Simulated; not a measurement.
## 2H MoTe2: elastic constant C12 by level of theory

No measured value is used here.

| level (code) | value (GPa) | cell (Å³/atom) |
|---|---|---|
| PBE | ? | 28.00 |
| PBEsol | 30.1 | 24.68 |
| PBE-D3(BJ) | 30.2 | 24.17 |
| PBE-D4 | 30.8 | 24.29 |
| r²SCAN | 30.2 | 27.00 |
| r²SCAN+rVV10 | ? | 25.67 |

Question: Some entries are withheld; supply them.

Answer: 
- PBE, value (GPa): 25.5
- r²SCAN+rVV10, value (GPa): 32.5

PBE, PBEsol, r²SCAN: the cell comes from a level without a dispersion term, which matters for the spacing of layers, chains or molecules. PBE-D3(BJ), PBE-D4: the dispersion coefficients are held fixed in the derivatives. Each level is taken at its own relaxed cell. Cutoffs differ between the levels. The program's density-functional and Hartree–Fock values are scalar-relativistic unless marked +SOC, with PAW data made under PBE.
